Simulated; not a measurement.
Write a Python script for the program through its Python package that makes vertical energies of changing the electron count of C2H4OS2, SMILES C=C(O)SS. Level of theory (for the species named): r2scan0, def2-SVPD basis, multiplicity 1.

```xyz
9

C    -1.1140    0.2961    1.1672
C    -0.4379    0.2439    0.0407
O    -0.9821   -0.4164   -1.0600
S     1.1985    0.9990   -0.0855
S     2.0995   -0.3795   -1.2942
H    -0.8120    0.8843    2.0343
H    -2.1180   -0.1147    1.2085
H    -0.2179   -0.3207   -1.7339
H     2.4724   -1.2384   -0.2941
```

`ip_c2h4os2.py`
```python
from dataclasses import dataclass

import dft as az


@dataclass
class Settings:
    basis_set: str = "def2-SVPD"
    xc: str = "r2scan0"


settings = Settings()


def total_energy(molecule, charge=0, unpaired=0):
    calc = molecule.calculation().basis(gaussian=settings.basis_set).functional(settings.xc)
    if charge:
        calc = calc.charge(charge)
    if unpaired:
        calc = calc.spin("collinear", total=unpaired)
    report = calc.run(threads=1, pin="off").report
    if report["published_state_doubts"]:
        print("  doubts:", report["published_state_doubts"])
    return report["free_energy_ev"]

c2h4os2 = (
    az.Crystal.molecule()
    .atom("C", (-1.114, 0.2961, 1.1672))
    .atom("C", (-0.4379, 0.2439, 0.0407))
    .atom("O", (-0.9821, -0.4164, -1.06))
    .atom("S", (1.1985, 0.999, -0.0855))
    .atom("S", (2.0995, -0.3795, -1.2942))
    .atom("H", (-0.812, 0.8843, 2.0343))
    .atom("H", (-2.118, -0.1147, 1.2085))
    .atom("H", (-0.2179, -0.3207, -1.7339))
    .atom("H", (2.4724, -1.2384, -0.2941))
)

parent = total_energy(c2h4os2, 0, 0)
cation = total_energy(c2h4os2, 1, 1)
print(f"E(N)   = {parent:.5f} eV")
print(f"E(N-1) = {cation:.5f} eV  (1 unpaired)")
print(f"vertical ionisation energy {cation - parent:.3f} eV")
anion = total_energy(c2h4os2, -1, 1)
print(f"E(N+1) = {anion:.5f} eV  (1 unpaired)")
print(f"vertical electron affinity {parent - anion:.3f} eV" + ("" if anion < parent else " (unbound in this basis)"))
print(f"fundamental gap IP - EA = {cation + anion - 2 * parent:.3f} eV")
```

```console
$ python ip_c2h4os2.py
E(N)   = -25842.03792 eV
E(N-1) = -25833.21327 eV  (1 unpaired)
vertical ionisation energy 8.825 eV
E(N+1) = -25841.85630 eV  (1 unpaired)
vertical electron affinity -0.182 eV (unbound in this basis)
fundamental gap IP - EA = 9.006 eV
```

At this unrelaxed geometry removing an electron costs 8.82 eV and an added one is unbound in this basis (by 0.18 eV).

Caveats:
- Total energies depend on the basis set; only differences at equal settings carry meaning.
- The geometry is a force-field or estimated start, not a minimum of this method, and the basis set is short of its limit. All parts are taken at fixed geometry, without zero-point energy. At an unrelaxed start these energies can be a whole eV from those at the minimum, and a small affinity can change sign.
- A negative electron affinity means that the anion is unbound here; its size hangs on the basis and tends to about zero as the basis grows, and so does its part in any gap built on it.
- Hardware and time: 25 s on 1 thread of AMD EPYC 9R45 96-Core Processor (Zen 5), on a shared host, peak memory 0.59 GiB.

(Lines on the test bed's own set-up are left out of the output.)
